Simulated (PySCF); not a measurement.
**One shape, several levels: [C5H3]− (SMILES [C-]#CC#CC)**

Wanted: a comparison of 6 runs (HF/def2-SVP, B3LYP/6-31G*, PBE0/def2-SVP, B3LYP/aug-cc-pVDZ, MP2/6-31G) of [C5H3]−. Input form: a Python script.

The calculation is run with PySCF 2.14.0.

## 1. The structure to begin with

[C5H3]−: 8 atoms, total charge -1, spin state singlet. SMILES: `[C-]#CC#CC`. Geometry: relaxed at GFN2-xTB.

Bond lengths: C1–C2 1.246 Å, C2–C3 1.362 Å, C3–C4 1.218 Å, C4–C5 1.455 Å, C5–H6 1.101 Å, C5–H7 1.101 Å, C5–H8 1.101 Å. Angles: C1–C2–C3 179.4°, C2–C3–C4 179.5°, C3–C4–C5 179.8°, C4–C5–H6 111.5°, C4–C5–H7 111.4°, C4–C5–H8 111.4°, H6–C5–H7 107.4°, H6–C5–H8 107.4°, H7–C5–H8 107.4°.

## 2. Energy and forces at HF/def2-SVP (run 1)

Contents of calc.py:

```python
from pyscf import gto

mol = gto.Mole()
mol.atom = [
    ('C', (-2.659070, -1.088120, 2.411690)),
    ('C', (-1.781610, -0.713770, 1.610210)),
    ('C', (-0.815060, -0.317540, 0.736540)),
    ('C', (0.052700, 0.025880, -0.045720)),
    ('C', (1.086450, 0.438180, -0.983600)),
    ('H', (0.951370, 1.484130, -1.298130)),
    ('H', (2.089740, 0.354380, -0.539110)),
    ('H', (1.075480, -0.183140, -1.891890)),
]
mol.basis = 'def2-svp'
mol.max_memory = 1860
mol.verbose = 4
mol.spin = 0
mol.charge = -1
mol.build()

hf = mol.RHF()
hf.conv_tol = 1e-10
hf.kernel()
if not hf.converged:
    hf = hf.newton().run(hf.mo_coeff, hf.mo_occ)

etot = hf.e_tot
print('Final energy', etot)
grad = hf.nuc_grad_method().kernel()
hf.analyze()
```

Started as:

```sh
OMP_NUM_THREADS=1 python calc.py
```

Standard output:

```text
PySCF version 2.14.0

[... 90 lines left out ...]
MO #5   energy= -10.9737602565487  occ= 2
[... 15 lines left out ...]
MO #21  energy= 0.391731722889542  occ= 0
[... 15 lines left out ...]
MO #37  energy= 0.976315951285366  occ= 0
[... 15 lines left out ...]
MO #53  energy= 1.77710236254314   occ= 0
[... 15 lines left out ...]
MO #69  energy= 2.47076323200541   occ= 0
[... 15 lines left out ...]
MO #85  energy= 4.43690372696836   occ= 0
[... 97 lines left out ...]
WARN: System has nonzero charge -1; the dipole moment is origin-dependent.
Location of origin: [0. 0. 0.]

Dipole moment(X, Y, Z, Debye): 10.25077,  4.16886, -9.29355
```

It took 3.6 s on 1 thread of Arm Neoverse V2, shared host; peak memory 0.17 GiB.

## 3. Energy and forces at B3LYP/6-31G(d) (spherical functions) (run 2)

Contents of job.py:

```python
import pyscf.grad
from pyscf import gto, dft

mol = gto.M(
    atom='''
C       -2.659070      -1.088120       2.411690
C       -1.781610      -0.713770       1.610210
C       -0.815060      -0.317540       0.736540
C        0.052700       0.025880      -0.045720
C        1.086450       0.438180      -0.983600
H        0.951370       1.484130      -1.298130
H        2.089740       0.354380      -0.539110
H        1.075480      -0.183140      -1.891890
''',
    charge=-1,
    basis='6-31g*',
    max_memory=1860,
    verbose=4,
)

calc0 = dft.RKS(mol, xc='b3lyp')
calc0.conv_tol = 1e-10
calc0.grids.level = 5
calc0.kernel()
if not calc0.converged:
    calc0 = calc0.newton().run(calc0.mo_coeff, calc0.mo_occ)

energy = calc0.e_tot
print('E = %.10f Eh' % energy)
grad = calc0.Gradients().kernel()
calc0.analyze()
```

Started as:

```sh
OMP_NUM_THREADS=1 python job.py
```

Standard output:

```text
PySCF version 2.14.0

[... 103 lines left out ...]
MO #1   energy= -10.058583847664   occ= 2
[... 14 lines left out ...]
MO #16  energy= -0.0022239060874354 occ= 2
[... 14 lines left out ...]
MO #31  energy= 0.701739698641756  occ= 0
[... 14 lines left out ...]
MO #46  energy= 1.2639903184991    occ= 0
[... 14 lines left out ...]
MO #61  energy= 2.06598336588517   occ= 0
[... 14 lines left out ...]
MO #76  energy= 4.00116823283985   occ= 0
[... 88 lines left out ...]
WARN: System has nonzero charge -1; the dipole moment is origin-dependent.
Location of origin: [0. 0. 0.]

Dipole moment(X, Y, Z, Debye):  9.65661,  3.93693, -8.75919
```

Run time: 21 s. Hardware: 1 thread of Arm Neoverse V2, shared host; peak memory 0.77 GiB.

Runs 3 to 5 aren't shown in full; the table further down has their settings and results.

## 4. Energy and forces at MP2/6-31G (run 6)

Contents of run.py:

```python
from pyscf import gto, mp

system = gto.M(
    atom='''
C     -2.659070    -1.088120     2.411690
C     -1.781610    -0.713770     1.610210
C     -0.815060    -0.317540     0.736540
C      0.052700     0.025880    -0.045720
C      1.086450     0.438180    -0.983600
H      0.951370     1.484130    -1.298130
H      2.089740     0.354380    -0.539110
H      1.075480    -0.183140    -1.891890
''',
    basis='6-31g',
    charge=-1,
    verbose=4,
    max_memory=1860,
)

calc0 = system.RHF()
calc0.conv_tol = 1e-10
calc0.kernel()
if not calc0.converged:
    calc0 = calc0.newton().run(calc0.mo_coeff, calc0.mo_occ)

pt = mp.MP2(calc0, frozen=5).run()
e_final = pt.e_tot
print('E = %.10f Eh' % e_final)
grad = pt.nuc_grad_method().kernel()
dip = calc0.dip_moment()
pop, q = calc0.mulliken_pop()
```

Started as:

```sh
OMP_NUM_THREADS=1 python run.py
```

Standard output:

```text
PySCF version 2.14.0

[... 64 lines left out ...]
converged SCF energy = -190.857445151126
[... 18 lines left out ...]
WARN: System has nonzero charge -1; the dipole moment is origin-dependent.
[... 2 lines left out ...]
Dipole moment(X, Y, Z, Debye): 10.14023,  4.12747, -9.19529
[... 60 lines left out ...]
charge of    7H =      0.14250
```

Wall time 3.3 s (1 thread of Arm Neoverse V2, shared host); peak memory 0.17 GiB.

## 5. Overview of the runs

```csv
run,level,integration grid,Cartesian functions,energy (Eh),HOMO energy (eV),LUMO energy (eV),HOMO–LUMO gap (eV),wall time
1,HF/def2-SVP,–,no,-190.792705,-3.05,8.06,11.11,3.6 s
2,B3LYP/6-31G* (spherical functions),5,no,-192.186677,-0.06,5.74,5.80,21 s
3,B3LYP/6-31G* (Cartesian functions),5,yes,-192.191864,-0.07,5.73,5.80,22 s
4,PBE0/def2-SVP,5,no,-191.820277,-0.78,5.34,6.13,24 s
5,B3LYP/aug-cc-pVDZ,5,no,-192.236896,-1.03,2.20,3.23,62 s
6,MP2/6-31G,–,no,-191.293265,-2.67,9.59,12.26,3.3 s
```

## 6. Results

```
                                                    quantity          value
                                         run 6: total energy  -191.29326 Eh
                  run 6: HOMO energy (Hartree–Fock orbitals)       -2.67 eV
                  run 6: LUMO energy (Hartree–Fock orbitals)        9.59 eV
run 6: HOMO–LUMO gap (to an unbound level, set by the basis)       12.26 eV
          run 6: correlation energy (5 core orbitals frozen)     -435.8 mEh
                             run 6: largest force on an atom     3.297 eV/Å
```

What this shows: Over runs 1, 2, 3, 4, 5 the HOMO–LUMO gap runs from 3.23 eV (B3LYP/aug-cc-pVDZ) to 11.11 eV (HF/def2-SVP). The two ends differ in method and basis. The empty levels of an anion lie above zero and hang on the basis. Totals of different functionals can't be ranked against each other. All runs together took 2.3 min, the longest 62 s.
